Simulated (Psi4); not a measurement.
# C2H6N (SMILES [CH2]CN): UBLYP/def2-SVPD

What is the vertical doublet–quartet gap of C2H6N at UBLYP/def2-SVPD? 

The results are computed with Psi4 1.11.

## 1. The molecule

The species is C2H6N (9 atoms), meant as a doublet with charge 0. As SMILES, `[CH2]CN`. The shape is that of a GFN2-xTB optimisation. This is one conformer, not always the lowest.

Bond lengths: C1–C2 1.470 Å, C2–N3 1.450 Å, C1–H4 1.071 Å, C1–H5 1.071 Å, C2–H6 1.115 Å, C2–H7 1.103 Å, N3–H8 1.013 Å, N3–H9 1.014 Å. Some angles: C1–C2–N3 112.3°, C1–C2–H6 109.0°, C1–C2–H7 110.2°, N3–C2–H6 112.8°, N3–C2–H7 107.3°, C2–C1–H4 119.8°, C2–C1–H5 120.5°, C2–N3–H8 110.9°, C2–N3–H9 110.6°, H6–C2–H7 105.0°.

## 2. A single-point energy at UBLYP/def2-SVPD

File job.py:

```python
import psi4

psi4.set_memory('1600 MB')
psi4.set_num_threads(1)
psi4.set_output_file('output.dat', False)

m = psi4.geometry("""
0 2
C     -0.885650     0.477580    -0.756320
C      0.400520    -0.026820    -0.253930
N      0.263130    -0.719740     1.012570
H     -0.931840     0.958580    -1.712460
H     -1.781620     0.344610    -0.185660
H      1.127210     0.817220    -0.207220
H      0.837500    -0.740650    -0.972530
H      1.169750    -0.982500     1.381540
H     -0.198990    -0.128280     1.694020
symmetry c1
no_reorient
no_com
""")

options = {'reference': 'uks', 'puream': True, 'e_convergence': 1e-09, 'd_convergence': 1e-08, 'scf_type': 'pk', 'dft_radial_points': 99, 'dft_spherical_points': 590, 'maxiter': 200}
psi4.set_options(options)

E = psi4.energy("blyp/def2-SVPD", molecule=m)
print(f'total energy {E:.8f} hartree = {E * 27.211386:.5f} eV')
```

Started as:

```console
python job.py
```

output.dat:

```text
[...]
  Running in c1 symmetry.
[...]
  Nuclear repulsion =   76.742630235954948
[...]
  Multiplicity = 2
[...]
  Nalpha       = 13
  Nbeta        = 12
[...]
    Number of basis functions: 108
[...]
   @UKS iter   1:  -133.87095761599184   -2.56021e-03   8.78219e-03 DIIS/ADIIS
[...]
   @UKS iter  13:  -134.34067142567130   -1.30740e-12   4.46656e-09 DIIS
[...]
   @S^2 Observed:                7.530582592E-01
[...]
    Orbital Energies [Eh]
    ---------------------
    Alpha Occupied:
       1A    -14.004371     2A     -9.952751     3A     -9.923815
       4A     -0.796437     5A     -0.649885     6A     -0.531179
       7A     -0.443813     8A     -0.415823     9A     -0.373652
      10A     -0.342711    11A     -0.331715    12A     -0.200443
      13A     -0.159479
    Alpha Virtual:
      14A      0.003667    15A      0.033491    16A      0.039988
      17A      0.071295    18A      0.082869    19A      0.095843
      20A      0.108093    21A      0.141058    22A      0.157108
      23A      0.157750    24A      0.169436    25A      0.189905
[...]
  @UKS Final Energy:  -134.34067142567130
   => Energetics <=
    Nuclear Repulsion Energy =             76.7426302359549481
    One-Electron Energy =                -331.8448569224107700
    Two-Electron Energy =                 140.6500143304886592
    DFT Exchange-Correlation Energy =     -19.8884590697041546
    Empirical Dispersion Energy =           0.0000000000000000
    VV10 Nonlocal Energy =                  0.0000000000000000
    Total Energy =                       -134.3406714256713030
[...]
 Multipole Moments:
 ------------------------------------------------------------------------------------
     Multipole            Electronic (a.u.)      Nuclear  (a.u.)        Total (a.u.)
 ------------------------------------------------------------------------------------
 L = 1.  Multiply by 2.5417464519 to convert [e a0] to [Debye]
 Dipole X            :          1.9683201           -1.6003335            0.3679867
 Dipole Y            :          4.2339887           -3.9016041            0.3323846
 Dipole Z            :         -1.8182147            1.9354197            0.1172050
 Magnitude           :                                                    0.5095397
[...]
```

The script printed:

```text
total energy -134.34067143 hartree = -3655.59587 eV
```

It took 44 s on 1 thread of AMD EPYC 7R43 (Zen 3), shared host; peak memory 0.59 GiB.

## 3. The quartet, same level

File calc.inp:

```
memory 1600 MB

molecule {
  0 4
  C     -0.885650     0.477580    -0.756320
  C      0.400520    -0.026820    -0.253930
  N      0.263130    -0.719740     1.012570
  H     -0.931840     0.958580    -1.712460
  H     -1.781620     0.344610    -0.185660
  H      1.127210     0.817220    -0.207220
  H      0.837500    -0.740650    -0.972530
  H      1.169750    -0.982500     1.381540
  H     -0.198990    -0.128280     1.694020
  symmetry c1
}

set {
  basis def2-SVPD
  reference uks
  puream true
  e_convergence 1e-09
  d_convergence 1e-08
  scf_type pk
  dft_radial_points 99
  dft_spherical_points 590
  maxiter 200
}

energy("blyp")
print_variables()
```

Started as:

```console
psi4 calc.inp calc.out -n 1
```

calc.out:

```text
[...]
  Running in c1 symmetry.
[...]
  Nuclear repulsion =   76.742630235954934
[...]
  Multiplicity = 4
[...]
  Nalpha       = 14
  Nbeta        = 11
[...]
    Number of basis functions: 108
[...]
   @UKS iter   1:  -133.65986034533356    2.08537e-01   7.97704e-03 ADIIS/DIIS
[...]
   @UKS iter  14:  -134.12347771195289   -1.56604e-11   9.40443e-09 DIIS
[...]
   @S^2 Observed:                3.755515544E+00
[...]
    Orbital Energies [Eh]
    ---------------------
    Alpha Occupied:
       1A    -14.157153     2A    -10.014474     3A     -9.963160
       4A     -0.910901     5A     -0.714485     6A     -0.592056
       7A     -0.533259     8A     -0.504083     9A     -0.450858
      10A     -0.397051    11A     -0.383848    12A     -0.354270
      13A     -0.200845    14A     -0.041262
    Alpha Virtual:
      15A      0.001690    16A      0.006170    17A      0.030961
      18A      0.041705    19A      0.056440    20A      0.078593
      21A      0.102211    22A      0.106071    23A      0.124984
      24A      0.131869    25A      0.154373    26A      0.162313
[...]
  @UKS Final Energy:  -134.12347771195289
   => Energetics <=
    Nuclear Repulsion Energy =             76.7426302359549339
    One-Electron Energy =                -329.8883280879209110
    Two-Electron Energy =                 138.7813638004915617
    DFT Exchange-Correlation Energy =     -19.7591436604784931
    Empirical Dispersion Energy =           0.0000000000000000
    VV10 Nonlocal Energy =                  0.0000000000000000
    Total Energy =                       -134.1234777119528871
[...]
 Multipole Moments:
 ------------------------------------------------------------------------------------
     Multipole            Electronic (a.u.)      Nuclear  (a.u.)        Total (a.u.)
 ------------------------------------------------------------------------------------
 L = 1.  Multiply by 2.5417464519 to convert [e a0] to [Debye]
 Dipole X            :         -0.8949834            0.4515346           -0.4434487
 Dipole Y            :         -0.7684513            0.8155955            0.0471442
 Dipole Z            :         -0.3964749           -0.2672196           -0.6636945
 Magnitude           :                                                    0.7995998
[...]
```

Run time: 47 s. Hardware: 1 thread of AMD EPYC 7R43 (Zen 3), shared host; peak memory 0.59 GiB.

## 4. Results

At UBLYP/def2-SVPD:

```
                                        quantity          value
                           doublet: total energy  -134.34067 Eh
                          doublet: dipole moment         1.30 D
     doublet: HOMO energy (highest over α and β)       -4.34 eV
      doublet: LUMO energy (lowest over α and β)       -2.45 eV
                                   doublet: ⟨S²⟩          0.753
                           quartet: total energy  -134.12348 Eh
                          quartet: dipole moment         2.03 D
     quartet: HOMO energy (highest over α and β)       -1.12 eV
                                   quartet: ⟨S²⟩          3.756
vertical energy of the quartet above the doublet       5.910 eV
```

**Reading.** At this shape the quartet lies 5.91 eV (136 kcal/mol) above the doublet.
